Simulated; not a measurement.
We consider fcc Rh, described by PBE (plane waves, PAW).

A relaxed, unreconstructed slab of the (210) face has 20 atoms, two equal faces of 16.415 Å² each and an energy of -128052.5605 eV. A bulk cell of 10 atoms with the same orientation and in-plane k mesh has -64028.9048 eV. Energies are extrapolated to zero smearing.

Run with plane-wave cutoff 500 eV, 16×16×1 k mesh (along the axes of the cell as run), Fermi–Dirac smearing 0.1 eV, scalar-relativistic PAW data made under PBE.

Worked out: γ = (E_slab − N E_bulk per atom)/2A = [-128052.5605 − 20 × (-64028.9048/10)]/(2 × 16.415) = 0.1599 eV/Å². With 16.022 J/m² per eV/Å² this is 2.56 J/m², or 2.62 eV per surface cell and face.
